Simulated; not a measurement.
in.yaml

```yaml
crystal:
  periodic: [false, false, false]
  atoms:
    - {symbol: As, position_ang: [0.000180, 0.000018, -0.032875]}
    - {symbol: H, position_ang: [1.259297, 0.013995, 0.821503]}
    - {symbol: H, position_ang: [-0.648855, 1.086822, 0.811601]}
    - {symbol: H, position_ang: [-0.623856, -1.102121, 0.810570]}
basis:
  gaussian: {orbitals: 6-31G, fitting: {mean_field: def2-universal-jkfit}}
magnetization: {spin_polarized: false}
correlation: {method: mp2, electrons: all}
scf: {lower_state_search: off}
output: {forces: true}
```

```sh
$ dft run in.yaml --threads 1 --pin off --events-out ev --progress --plain --max-ram 2393MiB
```

Log:

```
these checks for a lower state are left out or cut short: starts, cluster_reference, orbital_swaps, neighbouring_geometries, increment
320 factors; integrals over basis functions are off by at most 8.0e-2 eV
mean field evaluation 1: about -60832.2468 eV, gradient 8.2e0 eV
mean field evaluation 2: about -60832.5725 eV, gradient 1.7e0 eV
mean field evaluation 4: about -60832.5940 eV, gradient 1.2e-1 eV
mean field -60832.59410220 eV, -2235.5565994426 hartree, gradient 2.5e-6 eV, S^2 0.000000; 0 other end points of the search recorded, 0 dependent functions left out
reference -60832.59410220 eV, -2235.5565994426 hartree; 18, 18 occupied and 17, 17 virtual orbitals, 320 factors
second order -7.22111455 eV of doubles, -0.00000000 eV of singles
the calculation of the forces begins
mean field evaluation 8: about -60832.5941 eV, gradient 2.5e-6 eV
Total energy: -60839.81521674 eV, -2235.8219705074 hartree
Atom 0 at     0.000180     0.000018    -0.032875 Å, force    -0.000114    -0.000012     0.023240 eV/Å
Atom 1 at     1.259297     0.013995     0.821503 Å, force     0.285648     0.003265    -0.006183 eV/Å
Atom 2 at    -0.648855     1.086822     0.811601 Å, force    -0.145592     0.245731    -0.008412 eV/Å
Atom 3 at    -0.623856    -1.102121     0.810570 Å, force    -0.139942    -0.248984    -0.008645 eV/Å
Dipole moment:    -0.000836    -0.000081     0.152159 e Å
Checks for a lower state left out: starts, cluster_reference, orbital_swaps, neighbouring_geometries, increment
```

Forces (eV/Å):
```
As   0.000  0.000  0.023
H    0.286  0.003 -0.006
H   -0.146  0.246 -0.008
H   -0.140 -0.249 -0.009
```

Ran on 1 thread of Arm Neoverse V1, shared host: 0.21 s wall, 0.15 GiB peak host memory.
